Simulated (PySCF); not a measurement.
Gas-phase XPS of `C=C([O-])CC`, computed

Compound: C4H7O (charge -1).
Bonds: C1–C2 (double), C2–O3, C2–C4, C4–C5. Hydrogens: H6, H7 on C1; H8, H9 on C4; H10, H11, H12 on C5.

Level of theory: delta-SCF UKS SCAN, pcX-2 on the ionised atom, pcseg-1 elsewhere, spin-free X2C in PySCF 2.14.0. Each binding energy is the total energy of the core-ionised species, with the hole localised on one atom, minus that of the ground state; both are solved self-consistently, so orbital relaxation is included.

Problem. Give the core binding energies atom by atom.

Solution. 
```tsv
atom(s)	environment	level	binding energy (eV)	above the level's lowest (eV)	count
O3	enolate oxygen	O 1s	529.79	0.00	1
C5	methyl carbon	C 1s	286.01	+2.81	1
C2	vinylic carbon bearing oxygen	C 1s	285.77	+2.57	1
C4	allylic carbon	C 1s	285.43	+2.23	1
C1	carbon bonded to C and 2 H	C 1s	283.20	0.00	1
```

The listed C 1s values span 2.81 eV, from C1 (bonded to C (double bond) and 2 H) to C5 (bonded to C and 3 H). Summing the Pauling electronegativity differences to the bonded atoms, each weighted by its formal bond order, gives -0.70 for the lowest site and -1.05 for the highest; the largest sum, +0.89, belongs to C2, 0.24 eV below the top. The smallest sum, -1.05, belongs to C5, 2.81 eV above the lowest.

Problem. Which effective nuclear charge Zeff reproduces each element's mean 1s value in the hydrogen-like formula E = 13.606 eV × Zeff²?

Solution. C (Z = 6): mean 285.1 eV, Zeff = 4.58, Z − Zeff = 1.42; O (Z = 8): mean 529.8 eV, Zeff = 6.24, Z − Zeff = 1.76. Means run over the listed sites, weighted by atom count.

The unrestricted hole states depart most from a pure doublet (⟨S²⟩ = 0.75; over 0.85 named) for C 1s of C2 (0.93), which makes this value less certain. The species carries charge -1, so core ionisation leaves a neutral species. The basis sets have no added diffuse functions. Geometry: PBE0-D3(BJ)/def2-SVP, one conformer, isolated ion. The geometry's basis has no diffuse functions, a weakness for an anion.

Hardware: Arm Neoverse V2, one thread, on a shared host. Cost: 35 s of wall time.

Shape of the structure used: `[CH2:1]=[C:2]([O-:3])[CH2:4][CH3:5]`: C1–C2–C4–C5 -131°.
